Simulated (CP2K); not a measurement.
# One shape, several levels: singlet AlO+

Wanted: a comparison of 3 runs (HF/3-21G, AM1, PM3) of singlet AlO+. 

Program for the calculation: CP2K 2026.2.

9 further runs of the same task are left out: 6 that didn't finish, 3 set aside as unsound or not needed.

### Step 1. The molecule

The species is AlO+ (2 atoms), meant as a singlet with charge +1. As SMILES of the parent species, `[O]=[Al]`. Geometry: relaxed at PBE0-D4/def2-TZVP. That shape belongs to the parent species and isn't relaxed for this state.

Bond lengths: O1–Al2 1.620 Å.

### Step 2. A single-point energy at HF/3-21G (run 1)

Input file mol.inp:

```
&GLOBAL
 PROJECT_NAME mol
 RUN_TYPE ENERGY
 PRINT_LEVEL MEDIUM
&END

&FORCE_EVAL
 METHOD Quickstep
 &DFT
  BASIS_SET_FILE_NAME ./3_21g.basis
  POTENTIAL_FILE_NAME POTENTIAL
  CHARGE 1
  MULTIPLICITY 1
  &QS
   METHOD GAPW
   EPS_DEFAULT 1.0E-10
  &END
  &MGRID
   CUTOFF 280
   REL_CUTOFF 50
   NGRIDS 4
  &END
  &POISSON
   PERIODIC NONE
   POISSON_SOLVER MULTIPOLE
  &END
  &SCF
   SCF_GUESS ATOMIC
   EPS_SCF 1.0E-06
   MAX_SCF 40
   &OT ON
    MINIMIZER CG
    PRECONDITIONER FULL_SINGLE_INVERSE
    LINESEARCH 3PNT
   &END
   &OUTER_SCF
    EPS_SCF 1.0E-06
    MAX_SCF 10
   &END
  &END
  &XC
   &XC_FUNCTIONAL NONE
   &END
   &HF
    FRACTION 1
    &SCREENING
     EPS_SCHWARZ 1.0E-10
     SCREEN_ON_INITIAL_P F
    &END
    &INTERACTION_POTENTIAL
     POTENTIAL_TYPE COULOMB
    &END
    &MEMORY
     MAX_MEMORY 1050
    &END
   &END
  &END
  &PRINT
   &MOMENTS
    PERIODIC F
    REFERENCE COM
    MAX_MOMENT 1
   &END
   &MO_CUBES
    NLUMO 1
    NHOMO -1
    WRITE_CUBE F
   &END
   &LOWDIN ON
   &END
   &HIRSHFELD OFF
   &END
  &END
 &END
 &SUBSYS
  &CELL
   ABC [angstrom] 7 7 8.6
   PERIODIC NONE
  &END
  &COORD
   O      0.000000     0.000000    -0.024920
   Al     0.000000     0.000000     1.594970
  &END
  &TOPOLOGY
   &CENTER_COORDINATES
   &END
  &END
  &KIND O
   BASIS_SET 3-21G
   POTENTIAL ALL
   LEBEDEV_GRID 194
   RADIAL_GRID 100
  &END
  &KIND Al
   BASIS_SET 3-21G
   POTENTIAL ALL
   LEBEDEV_GRID 194
   RADIAL_GRID 100
  &END
 &END
&END
```

On the command line:

```sh
$ OMP_NUM_THREADS=1 cp2k.psmp -i mol.inp -o mol.out
```

Log:

```text
CP2K| version string:                                       CP2K version 2026.2
[...]
 GLOBAL| Method name                                                        CP2K
[...]
 GLOBAL| Run type                                                         ENERGY
[...]
 DFT| Spin restricted Kohn-Sham (RKS) calculation                            RKS
 DFT| Multiplicity                                                             1
[...]
 DFT| Charge                                                                   1
[...]
 QS| Method:                                                                GAPW
[...]
 QS| Density cutoff [a.u.]:                                                140.0
[...]
 QS| Relative density cutoff [a.u.]:                                        25.0
[...]
                             - Atoms:                                          2
[...]
                             - Spherical basis functions:                     22
[...]
 Number of electrons:                                                         20
[...]
     1 OT CG       0.64E-01    0.3     1.96483778      -298.1666996283 -2.98E+02
[...]
    12 OT CG       0.31E-02    0.1     0.00000097      -314.6211565275 -1.71E-13
  *** SCF run converged in    12 steps ***
[...]
  Overlap energy of the core charge distribution:               0.00000008578581
  Self energy of the core charge distribution:               -178.85238647183613
  Core Hamiltonian energy:                                   -138.23593976788266
  Hartree energy:                                              29.56749172429641
  Exchange-correlation energy:                                  0.00000000000000
  Hartree-Fock Exchange energy:                               -26.04923197527190
[...]
                     Mulliken Population Analysis
 #  Atom  Element  Kind  Atomic population                           Net charge
       1     O        1          8.442584                             -0.442584
       2     Al       2         11.557416                              1.442584
 # Total charge                             20.000000                  1.000000
[...]
  Dipole moment [Debye]
    X=  0.1725300E-03 Y= -0.2816025E-03 Z=  0.6810412E+01  Total=      6.8104122
[...]
 HOMO - LUMO gap [eV] :    9.725099
 ENERGY| Total FORCE_EVAL ( QS ) energy [hartree]           -314.621156527545963
[...]
```

Run time: 66 s. Hardware: 1 thread of Arm Neoverse V2, shared host; peak memory 0.3 GiB.

### Step 3. A single-point energy at AM1 (run 2)

Input file mol.inp:

```
&GLOBAL
 PROJECT mol
 RUN_TYPE ENERGY
 PRINT_LEVEL MEDIUM
&END GLOBAL
&FORCE_EVAL
 METHOD Quickstep
 &DFT
  CHARGE 1
  &QS
   METHOD AM1
   EPS_DEFAULT 1.0E-10
   &SE
    &COULOMB
     CUTOFF [angstrom] 50
     RC_RANGE [angstrom] 0
    &END COULOMB
    &EXCHANGE
     CUTOFF [angstrom] 50
     RC_RANGE [angstrom] 0
    &END EXCHANGE
   &END SE
  &END QS
  &POISSON
   PERIODIC NONE
   POISSON_SOLVER ANALYTIC
  &END POISSON
  &SCF
   SCF_GUESS ATOMIC
   EPS_SCF 1.0E-07
   MAX_SCF 30
   &OT
    MINIMIZER DIIS
    PRECONDITIONER FULL_SINGLE_INVERSE
   &END OT
   &OUTER_SCF
    EPS_SCF 1.0E-07
    MAX_SCF 8
   &END OUTER_SCF
  &END SCF
  &PRINT
   &MOMENTS
    PERIODIC F
    REFERENCE COM
    MAX_MOMENT 1
   &END MOMENTS
   &MO_CUBES
    NLUMO 3
    NHOMO -1
    WRITE_CUBE F
   &END MO_CUBES
   &HIRSHFELD OFF
   &END HIRSHFELD
  &END PRINT
 &END DFT
 # structure
 &SUBSYS
  # vacuum box
  &CELL
   ABC 12 12 13.6
   PERIODIC NONE
  &END CELL
  &COORD
   O      0.000000     0.000000    -0.024920
   Al     0.000000     0.000000     1.594970
  &END COORD
  &TOPOLOGY
   &CENTER_COORDINATES
   &END CENTER_COORDINATES
  &END TOPOLOGY
 &END SUBSYS
&END FORCE_EVAL
```

On the command line:

```sh
$ OMP_NUM_THREADS=1 cp2k.psmp -i mol.inp -o mol.out
```

Log:

```text
CP2K| version string:                                       CP2K version 2026.2
[...]
 GLOBAL| Method name                                                        CP2K
[...]
 GLOBAL| Run type                                                         ENERGY
[...]
                             - Atoms:                                          2
[...]
                             - Spherical basis functions:                      8
[...]
 Number of electrons:                                                          8
[...]
     1 OT DIIS     0.80E-01    0.0     0.80719293       -12.3785750295 -1.24E+01
[...]
     6 OT DIIS     0.80E-01    0.0     0.00000005       -13.1637796245 -3.13E-13
  *** SCF run converged in     6 steps ***
  Core-core repulsion energy [eV]:                            128.73115617719088
  Core Hamiltonian energy [eV]:                              -584.94552008512005
  Two-electron integral energy [eV]:                          196.01940708551945
  Electronic energy [eV]:                                    -486.93581654236039
  Total energy [eV]:                                         -358.20466036516950
  Atomic reference energy [eV]:                               368.55006985264868
  Heat of formation [kcal/mol]:                               238.57082922851825
[...]
 SE_DIPOLE| Moment [Debye]          0.00000135      -0.00000048      -7.78522158
 SE_DIPOLE| Derivative [a.u.]       0.00000000       0.00000000       0.00000000
 *** WARNING in qs_scf_post_se.F:140 :: Printing of MO cube files not ***
 *** implemented for Semi-Empirical method.                           ***
 ENERGY| Total FORCE_EVAL ( QS ) energy [hartree]            -13.163779624492117
[...]
```

It took 0.38 s on 1 thread of Arm Neoverse V2, shared host.

### Step 4. The energy at PM3 (run 3)

Input file molecule.xyz:

```xyz
2

O      0.000000     0.000000    -0.024920
Al     0.000000     0.000000     1.594970
```

Input file run.inp:

```
&global
    project_name run
    run_type ENERGY
    print_level MEDIUM
&end global
&force_eval
    method QUICKSTEP
    &dft
        charge 1
        &qs
            method PM3
            eps_default 1.0E-10
            &se
                &coulomb
                    cutoff [angstrom] 50
                    rc_range [angstrom] 0
                &end coulomb
                &exchange
                    cutoff [angstrom] 50
                    rc_range [angstrom] 0
                &end exchange
            &end se
        &end qs
        &poisson
            periodic NONE
            poisson_solver ANALYTIC
        &end poisson
        &scf
            scf_guess ATOMIC
            eps_scf 1.0E-07
            max_scf 80
            added_mos 4
            &diagonalization
                algorithm STANDARD
            &end diagonalization
            &mixing
                method DIRECT_P_MIXING
                alpha 0.4
            &end mixing
        &end scf
        &print
            &moments
                periodic F
                reference COM
                max_moment 1
            &end moments
            &mo ON
                energies T
                occupation_numbers T
                ndigits 6
                &each
                    qs_scf 0
                &end each
                add_last NUMERIC
            &end mo
            &hirshfeld OFF
            &end hirshfeld
        &end print
    &end dft
    &subsys
        &cell
            abc 12 12 13.6
            periodic NONE
        &end cell
        &topology
            coord_file_name molecule.xyz
            coord_file_format XYZ
            &center_coordinates
            &end center_coordinates
        &end topology
    &end subsys
&end force_eval
```

On the command line:

```sh
$ OMP_NUM_THREADS=1 cp2k.psmp -i run.inp > run.out 2>&1
```

Log:

```text
CP2K| version string:                                       CP2K version 2026.2
[...]
 GLOBAL| Method name                                                        CP2K
[...]
 GLOBAL| Run type                                                         ENERGY
[...]
                             - Atoms:                                          2
[...]
                             - Spherical basis functions:                      8
[...]
 Number of electrons:                                                          8
[...]
     1 P_Mix/Diag. 0.40E+00    0.0     0.54945665       -10.7174428026 -1.07E+01
[...]
    22 DIIS/Diag.  0.13E-07    0.0     0.00000009       -12.2492859597 -5.33E-15
  *** SCF run converged in    22 steps ***
  Core-core repulsion energy [eV]:                            115.30170652979329
  Core Hamiltonian energy [eV]:                              -528.49179881310886
  Two-electron integral energy [eV]:                          159.74014012955442
  Electronic energy [eV]:                                    -448.62172874833158
  Total energy [eV]:                                         -333.32002221853833
  Atomic reference energy [eV]:                               342.23670435264870
  Heat of formation [kcal/mol]:                               205.62359114701047
[...]
 SE_DIPOLE| Moment [Debye]         -0.00000000      -0.00000000      -5.74551877
 SE_DIPOLE| Derivative [a.u.]       0.00000000       0.00000000       0.00000000
 ENERGY| Total FORCE_EVAL ( QS ) energy [hartree]            -12.249285959715289
[...]
```

Wall time 0.22 s (1 thread of Arm Neoverse V2, shared host).

### Step 5. Overview of the runs

```csv
run,level,scheme,SCF convergence threshold,energy (Eh),HOMO energy (eV),LUMO energy (eV),HOMO–LUMO gap (eV),wall time
1,HF/3-21G,GAPW,1e-06,-314.621157,-18.81,-9.09,9.73,66 s
2,AM1,–,1e-07,-13.163780,–,–,–,0.38 s
3,PM3,–,1e-07,-12.249286,-17.78,-8.87,8.91,0.22 s
```

### Step 6. What came out

```
                quantity           value
     run 3: total energy    -12.24929 Eh
      run 3: HOMO energy       -17.78 eV
      run 3: LUMO energy        -8.87 eV
    run 3: HOMO–LUMO gap         8.91 eV
run 3: heat of formation  205.6 kcal/mol
```

In words: Force-field and semi-empirical energies have zeros of their own, so their totals don't compare. All runs together took 66 s, the longest 66 s.
